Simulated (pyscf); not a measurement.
Thermochemistry of product channels of H₂B–NH–GeH₃ + H₂O on the singlet surface, in kcal/mol, from CCSD(T)/def2-TZVPP + ΔMP2(QZVPP) energies (ideal gas, 1 atm, RRHO with modes under 100 cm⁻¹ raised to 100, one conformer, R ln 2 for chiral ones without a mode under 150 cm⁻¹). Optimised with ωB97X-D3(BJ)/def2-SVP in PySCF. MP2 and CC: frozen core, UHF for open shells. ΔMP2 is the change of the MP2 total energy from the triple- to the quadruple-zeta basis.

```csv
products,ΔE,ΔH(298 K),ΔG(298 K),ΔG(600 K)
H₂N–GeH₃ + H₂B–OH,+1.9,+2.2,+1.2,+0.4
HO–GeH₃ + H₂B–NH₂,-3.9,-3.6,-4.1,-4.5
```


These are energies of the channels, which say nothing of barriers. The CCSD(T) − MP2 part came from the unnamed code, without density fitting, on the same reference. The frozen core leaves the outer d or s,p core shells of the metals and heavy elements correlated in the MP2 and CC values, and def2-TZVPP describes them poorly, which can shift differences by a few kcal/mol. Elements up to Kr have no core potential and no relativistic terms here.
